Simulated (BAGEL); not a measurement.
# FCI/STO-3G (density fitting with cc-pvqz-jkfit) run of CH2ClF (chlorofluoromethane)

What is the vertical electron affinity of CH2ClF (chlorofluoromethane) at FCI/STO-3G (density fitting with cc-pvqz-jkfit)? 

Program for the calculation: BAGEL 1.2.2.

2 further runs of the same task are left out: 2 set aside as unsound or not needed. Runs told in other sessions of the task aren't counted.

### 1 Starting point

The species is CH2ClF (5 atoms), meant as a singlet with charge 0. As SMILES, `FCCl`. The shape is that of a PBE0-D4/def2-TZVP optimisation.

Bond lengths: F1–C2 1.355 Å, C2–Cl3 1.766 Å, C2–H4 1.089 Å, C2–H5 1.089 Å. Angles: F1–C2–Cl3 110.5°, F1–C2–H4 109.3°, F1–C2–H5 109.3°, Cl3–C2–H4 107.8°, Cl3–C2–H5 107.8°, H4–C2–H5 112.3°.

### 2 The energy at FCI/STO-3G (density fitting with cc-pvqz-jkfit)

File input.json:

```json
{ "bagel" : [

{
  "title" : "molecule",
  "basis" : "sto-3g",
  "df_basis" : "cc-pvqz-jkfit",
  "angstrom" : true,
  "geometry" : [
    { "atom" : "F", "xyz" : [   -0.970450,    0.560520,    0.766500 ] },
    { "atom" : "C", "xyz" : [    0.083560,    0.089320,    0.058070 ] },
    { "atom" : "Cl", "xyz" : [   -0.422970,   -1.232890,   -0.998060 ] },
    { "atom" : "H", "xyz" : [    0.832130,   -0.302600,    0.745580 ] },
    { "atom" : "H", "xyz" : [    0.477720,    0.885670,   -0.572080 ] }
  ]
},
{ "title" : "hf" },
{ "title" : "fci", "nstate" : 1, "ncore" : 7 }

]}
```

On the command line:

```console
BAGEL_NUM_THREADS=1 BAGEL input.json > input.out
```

Standard output:

```text
* using 1 threads per process

  ===============================================================
  ===============================================================

  *** Geometry ***

  { "atom" : "F", "xyz" : [     -1.833885,      1.059229,      1.448475 ] },
  { "atom" : "C", "xyz" : [      0.157906,      0.168790,      0.109736 ] },
  { "atom" : "Cl", "xyz" : [     -0.799297,     -2.329824,     -1.886060 ] },
  { "atom" : "H", "xyz" : [      1.572498,     -0.571831,      1.408942 ] },
  { "atom" : "H", "xyz" : [      0.902760,      1.673674,     -1.081075 ] },

  Number of auxiliary basis functions:      462

  Since a DF basis is specified, we compute 2- and 3-index integrals:
    o Being stored without compression. Storage requirement is 0.002 GB

  Number of basis functions:       21
  Number of electrons      :       34

    * METHOD: MOLECULE                             0.14

  *** RHF ***

  === Nuclear Repulsion ===
   101.6698891955

      * DIIS with orbital gradients will be used.

  === RHF iteration (sto-3g) ===
      0       -591.05797361          0.02738229           0.01
      1       -591.16019374          0.00815196           0.01
      2       -591.16877677          0.00138886           0.01
      3       -591.16935920          0.00017577           0.01
      4       -591.16936839          0.00003830           0.01
      5       -591.16936881          0.00000386           0.01
      6       -591.16936882          0.00000096           0.01
      7       -591.16936882          0.00000033           0.01
      8       -591.16936882          0.00000004           0.01
      9       -591.16936882          0.00000001           0.01
    * SCF iteration converged.

    * Permanent dipole moment:
           (   -0.571227,    -0.506851,    -0.303435) a.u.

    * METHOD: HF                                   0.15

  ---------------------------
        FCI calculation
  ---------------------------

  Performs exactly the same way as Knowles & Handy 1984 CPL

  o alpha-beta strings
      length:          2002
  o size of the space
      determinant space:  1002001
      spin-adapted space: 273273

  o single displacement lists (alpha)
      length:         50050
  o single displacement lists (beta)
      length:         50050

     guess   0:   closed 1111111111....       open ..............

  === FCI iteration ===

      0  0      -591.16936882     4.34e-04      2.35
      1  0      -591.26033174     1.69e-04      2.38
      2  0      -591.26978605     7.67e-05      2.61
      3  0      -591.27141347     3.25e-05      2.53
      4  0      -591.27165521     1.38e-05      2.47
      5  0      -591.27169852     5.35e-06      2.43
      6  0      -591.27170382     2.25e-06      2.49
      7  0      -591.27170485     8.52e-07      2.50
      8  0      -591.27170498     3.92e-07      2.50
      9  0      -591.27170501     1.70e-07      2.46
     10  0      -591.27170502     7.29e-08      2.41
     11  0      -591.27170502     3.25e-08      2.45
     12  0      -591.27170502     1.35e-08      2.39
     13  0      -591.27170502     5.47e-09      2.41
     14  0      -591.27170502     2.13e-09      2.44
     15  0      -591.27170502     8.32e-10      2.63
     16  0      -591.27170502     3.40e-10      2.53
     17  0      -591.27170502     1.32e-10      2.45
     18  0 *    -591.27170502     4.93e-11      2.19

     * ci vector, state   0, <S^2> = -0.0000
       2222222222....    -0.9692924814
       2222222.222...     0.0657892347
       2222.22222.2..     0.0521295157

    * METHOD: FCI                                 47.34

  ===============================================================
```

Wall time 48 s (1 thread of Arm Neoverse V1, shared host); peak memory 1.9 GiB.

### 3 The doublet anion at the same level

Edit input.json of step 2 so:

```diff
@@ -15,4 +15,12 @@
 },
-{ "title" : "hf" },
-{ "title" : "fci", "nstate" : 1, "ncore" : 7 }
+{
+  "title" : "hf"
+},
+{
+  "title" : "fci",
+  "nstate" : 1,
+  "charge" : -1,
+  "ncore" : 7,
+  "nspin" : 1
+}
```

On the command line:

```console
BAGEL_NUM_THREADS=1 BAGEL input.json > input.out
```

Standard output:

```text
* using 1 threads per process

  ===============================================================
  ===============================================================

  *** Geometry ***

  { "atom" : "F", "xyz" : [     -1.833885,      1.059229,      1.448475 ] },
  { "atom" : "C", "xyz" : [      0.157906,      0.168790,      0.109736 ] },
  { "atom" : "Cl", "xyz" : [     -0.799297,     -2.329824,     -1.886060 ] },
  { "atom" : "H", "xyz" : [      1.572498,     -0.571831,      1.408942 ] },
  { "atom" : "H", "xyz" : [      0.902760,      1.673674,     -1.081075 ] },

  Number of auxiliary basis functions:      462

  Since a DF basis is specified, we compute 2- and 3-index integrals:
    o Being stored without compression. Storage requirement is 0.002 GB

  Number of basis functions:       21
  Number of electrons      :       34

    * METHOD: MOLECULE                             0.15

  *** RHF ***

  === Nuclear Repulsion ===
   101.6698891955

      * DIIS with orbital gradients will be used.

  === RHF iteration (sto-3g) ===
      0       -591.05797361          0.02738229           0.01
      1       -591.16019374          0.00815196           0.01
      2       -591.16877677          0.00138886           0.01
      3       -591.16935920          0.00017577           0.01
      4       -591.16936839          0.00003830           0.01
      5       -591.16936881          0.00000386           0.01
      6       -591.16936882          0.00000096           0.01
      7       -591.16936882          0.00000033           0.01
      8       -591.16936882          0.00000004           0.01
      9       -591.16936882          0.00000001           0.01
    * SCF iteration converged.

    * Permanent dipole moment:
           (   -0.571227,    -0.506851,    -0.303435) a.u.

    * METHOD: HF                                   0.15

  ---------------------------
        FCI calculation
  ---------------------------

  Performs exactly the same way as Knowles & Handy 1984 CPL

  o alpha-beta strings
      length:          1365
  o size of the space
      determinant space:  364364
      spin-adapted space: 182182

  o single displacement lists (alpha)
      length:         16016
  o single displacement lists (beta)
      length:         50050

     guess   0:   closed 1111111111....       open ..........1...

  === FCI iteration ===

      0  0      -590.80409512     7.46e-04      0.86
      1  0      -590.90053827     3.21e-04      0.86
      2  0      -590.91467523     1.27e-04      0.90
      3  0      -590.91629326     5.40e-05      0.87
      4  0      -590.91656382     2.27e-05      0.88
      5  0      -590.91660816     9.89e-06      0.88
      6  0      -590.91661572     4.12e-06      0.85
      7  0      -590.91661708     1.69e-06      0.83
      8  0      -590.91661732     7.28e-07      0.84
      9  0      -590.91661737     3.84e-07      0.88
     10  0      -590.91661738     2.23e-07      0.89
     11  0      -590.91661739     1.00e-07      0.84
     12  0      -590.91661739     4.37e-08      0.86
     13  0      -590.91661739     1.86e-08      0.89
     14  0      -590.91661739     7.66e-09      0.86
     15  0      -590.91661739     3.24e-09      0.86
     16  0      -590.91661739     1.32e-09      0.88
     17  0      -590.91661739     5.88e-10      1.00
     18  0      -590.91661739     2.40e-10      1.02
     19  0 *    -590.91661739     9.53e-11      0.90

     * ci vector, state   0, <S^2> = 0.7500
       2222222222a...     0.9642783458
       222a222222a.b.     0.0711640474
       2222a22222ab..     0.0583301321

    * METHOD: FCI                                 17.92

  ===============================================================
```

It took 19 s on 1 thread of Arm Neoverse V1, shared host; peak memory 0.74 GiB.

### 4 Outcome

At FCI/STO-3G (density fitting with cc-pvqz-jkfit), 7 core orbitals frozen:

| quantity | value |
| --- | --- |
| singlet CH2ClF: total energy | -591.27171 Eh |
| doublet anion: total energy | -590.91662 Eh |
| vertical electron affinity (to the doublet anion) | -9.662 eV |

The anion lies 9.66 eV (223 kcal/mol) above the neutral: the electron isn't bound at this level, and such a value depends on the basis. Without diffuse functions anions come out too high. In a minimal basis such a difference can be off by several eV, whatever the method.
